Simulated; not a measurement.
Zinc-blende HgSe was calculated with r²SCAN0 (PAW).

Numerical settings: plane-wave cutoff 520 eV, 8×8×8 k mesh, Fermi–Dirac smearing 0.01 eV, scalar-relativistic PAW data made under PBE.

The direct gap at Γ against volume; x = 100 ln(V/28.984 Å³). One gap is withheld.

```json
[
 {"V (Å³/atom)": "27.427", "x": "-5.52", "gap (eV)": "0.579"},
 {"V (Å³/atom)": "28.149", "x": "-2.92", "gap (eV)": "0.528"},
 {"V (Å³/atom)": "28.984", "x": "0.00", "gap (eV)": "0.469"},
 {"V (Å³/atom)": "29.593", "x": "2.08", "gap (eV)": "0.427"},
 {"V (Å³/atom)": "30.314", "x": "4.49", "gap (eV)": "?"}
]
```

Problem. Fit a straight line to the rows shown, give the volume deformation potential and predict the withheld gap.

Solution. Means of the 4 rows: x̄ = -1.590, ȳ = 0.5008 eV. Σ(x − x̄)(y − ȳ) = -0.6649 and Σ(x − x̄)² = 33.211, so the slope is -0.0200 eV per unit of x, and dE_g/d ln V = -2.0 eV. At x = 4.49: 0.5008 + (-0.0200) × (4.49 − (-1.590)) = 0.379 eV. The run gives 0.378 eV, 0.001 eV below the line.

Spin–orbit coupling, which splits the valence-band top, is not included. Real zinc-blende HgSe is a zero-gap semimetal with inverted bands at Γ; the open gap and normal band order here are results of this level, not properties of the material.

The program is a code for electronic structure.
